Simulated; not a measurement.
Input file:

```yaml
crystal:
  periodic: [false, false, false]
  atoms:
    - {symbol: Si, position_ang: [0.000000, 0.000000, 0.000000]}
    - {symbol: P, position_ang: [0.000000, 0.000000, 2.216600]}
basis:
  gaussian: {orbitals: def2-SVPD}
total_charge: 1
magnetization: {spin_polarized: false, initial_magnetization: 2}
hamiltonian: {xc: {name: PBE}}
correlation: {method: ccsd, electrons: valence}
accuracy: high
scf: {lower_state_search: full}
```

```sh
$ dft run in.yaml --threads 1 --pin off --events-out ev --progress --plain --max-ram 2393MiB
```

Log:

```
753 factors; integrals over basis functions are off by at most 3.9e-9 eV
mean field evaluation 1: about -17136.7895 eV, gradient 2.6e1 eV
mean field evaluation 2: about -17136.7844 eV, gradient 2.6e1 eV
mean field evaluation 4: about -17140.8940 eV, gradient 9.5e0 eV
mean field evaluation 8: about -17141.3832 eV, gradient 2.7e-1 eV
mean field evaluation 16: about -17141.3836 eV, gradient 9.3e-5 eV
mean field evaluation 32: about -17140.9695 eV, gradient 1.8e-1 eV
mean field evaluation 64: about -17140.9697 eV, gradient 2.7e-8 eV
mean field evaluation 96: about -17140.9697 eV, gradient 8.1e-2 eV
mean field evaluation 128: about -17138.4042 eV, gradient 3.4e0 eV
mean field evaluation 160: about -17141.3830 eV, gradient 1.3e-1 eV
...
cycle  15  -5.03766106 eV  change   -1.2e-8 eV  update   6.9e-8
cycle  16  -5.03766107 eV  change   -3.2e-9 eV  update   3.3e-8
cycle  17  -5.03766106 eV  change    9.1e-9 eV  update   2.4e-8
cycle  18  -5.03766064 eV  change    4.2e-7 eV  update   1.2e-7
cycle  19  -5.03766063 eV  change    1.2e-8 eV  update   4.4e-8
cycle  20  -5.03766060 eV  change    3.1e-8 eV  update   1.6e-8
cycle  21  -5.03766060 eV  change  -8.1e-10 eV  update   6.5e-9
cycle  22  -5.03766060 eV  change  -5.4e-10 eV  update   2.7e-9
cycle  23  -5.03766060 eV  change   3.0e-10 eV  update   1.2e-9
cycle  24  -5.03766060 eV  change   2.0e-10 eV  update  5.0e-10
Total energy: -17123.84650566 eV, -629.2897521231 hartree
```

Ran on 1 thread of Arm Neoverse V1, shared host: 24 s wall, 0.17 GiB peak host memory.
